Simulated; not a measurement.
Job for the program: R-RI-MP2/def2-QZVPPD on SiH4 (SMILES [SiH4]) with ghost functions. Files ending in .json are basis or fitting sets from the Basis Set Exchange.

Input:
```yaml
crystal:
  periodic: [false, false, false]
  atoms:
    - {symbol: Si, position_ang: [-0.04432004, -0.30236445, 0.09889973]}
    - {symbol: H, position_ang: [0.63094637, -1.58136618, 0.40109722]}
    - {symbol: H, position_ang: [-1.41016514, -0.30164949, 0.66879936]}
    - {symbol: H, position_ang: [-0.13677425, -0.12743474, -1.37007421]}
    - {symbol: H, position_ang: [0.72520626, 0.82593718, 0.66896563]}
basis:
  gaussian:
    orbitals: def2-QZVPPD.json
    fitting: {mean_field: def2-universal-JKFIT, correlation: def2-QZVPPD-RIFIT.json}
    ghost_atoms:
      - {symbol: C, position_ang: [-0.87322706, 1.25997120, 3.61939676]}
      - {symbol: Br, position_ang: [0.03570280, -0.45195595, 3.89079994]}
      - {symbol: H, position_ang: [-0.19723431, 1.90459817, 3.06910612]}
      - {symbol: H, position_ang: [-1.10171808, 1.66868544, 4.59726121]}
      - {symbol: H, position_ang: [-1.77573576, 1.06369385, 3.05167291]}
magnetization: {spin_polarized: false}
correlation: {method: mp2, electrons: outside_noble_gas}
scf: {lower_state_search: off}
```

The head of its log:

```
Functional definition: HF
[...]
these checks for a lower state are left out or cut short: stability, starts, cluster_reference, orbital_swaps, neighbouring_geometries, increment
integrals: 0.77 GiB planned
595 factors; integrals over basis functions are off by at most 2.7e0 eV
mean field: 1.27 GiB planned
mean field evaluation 1: about -7925.1115 eV, gradient 1.0e1 eV
mean field evaluation 2: about -7925.7294 eV, gradient 3.2e0 eV
mean field evaluation 4: about -7925.8029 eV, gradient 9.6e-2 eV
mean field -7925.80294200 eV, -291.2678858163 hartree, gradient 1.4e-6 eV, S^2 0.000000; 0 other end points of the search recorded, 0 dependent functions left out
5 core orbitals not correlated
1109 factors; their error is unknown
reference -7925.80294200 eV, -291.2678858163 hartree; 4, 4 occupied and 459, 459 virtual orbitals, 1109 factors
```

Problem. Predict the final total energy.

Solution. -291.4211 hartree.
